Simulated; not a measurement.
One start relaxed at several levels (unnamed code in cc-pVTZ; correlated levels with the program's default frozen cores; the program runs unrestricted): BH, multiplicity 3.

```xyz
2

B      0.6093    -0.0088     0.0007
H     -0.6093     0.0088    -0.0007
```
Charge 0, spin multiplicity 3.

FCI started from a stationary point reached with frozen-core CCSD(T)/cc-pVTZ. Bonds are judged by distance (1.2 times the sum of covalent radii, 1.32 for bridging hydrogen, 1.5 where pieces are held stiffly; atoms across a flat four-ring of two O, N, S or halogen bridges, and doubly bridged s-block atoms, are not joined).

The multiplicity alone is fixed; the levels may sit in different spatial states.

```json
[
 {"level": "HF", "first stationary point": "minimum", "lowering from it (kcal/mol)": "0.0", "final structure": "same bonds", "point group": "C∞v", "B–H bonds (Å)": "1.179", "lowest mode (cm⁻¹)": "2777", "rough cost (core-s, shared machine)": "2"},
 {"level": "PBE", "first stationary point": "minimum", "lowering from it (kcal/mol)": "0.0", "final structure": "same bonds", "point group": "C∞v", "B–H bonds (Å)": "1.201", "lowest mode (cm⁻¹)": "2565", "rough cost (core-s, shared machine)": "4"},
 {"level": "MP2", "first stationary point": "minimum", "lowering from it (kcal/mol)": "0.0", "final structure": "same bonds", "point group": "C∞v", "B–H bonds (Å)": "1.184", "lowest mode (cm⁻¹)": "2717", "rough cost (core-s, shared machine)": "5"},
 {"level": "CCSD(T)", "first stationary point": "minimum", "lowering from it (kcal/mol)": "0.0", "final structure": "same bonds", "point group": "C∞v", "B–H bonds (Å)": "1.194", "lowest mode (cm⁻¹)": "2616", "rough cost (core-s, shared machine)": "30"},
 {"level": "FCI", "first stationary point": "minimum", "lowering from it (kcal/mol)": "0.0", "final structure": "same bonds", "point group": "C∞v", "B–H bonds (Å)": "1.194", "lowest mode (cm⁻¹)": "2609", "rough cost (core-s, shared machine)": "70 (from a pre-relaxed start)"}
]
```

HF: At this level the state lies 12.5 kcal/mol above the end found at multiplicity 1, a state with doubts of its own.
HF, PBE: At the end point <S²> = 2.00.
PBE: At this level the state lies 22.0 kcal/mol above the end found at multiplicity 1, a state with doubts of its own.
MP2: At this level the state lies 22.9 kcal/mol above the end found at multiplicity 1.
MP2, CCSD(T): At the end point <S²> of the reference = 2.00.
CCSD(T): At this level the state lies 30.3 kcal/mol above the end found at multiplicity 1.
FCI: At this level the state lies 30.4 kcal/mol above the end found at multiplicity 1.
FCI: Full CI is exact only within this basis and frozen core, and gives the lowest state of the symmetry of its starting determinant.
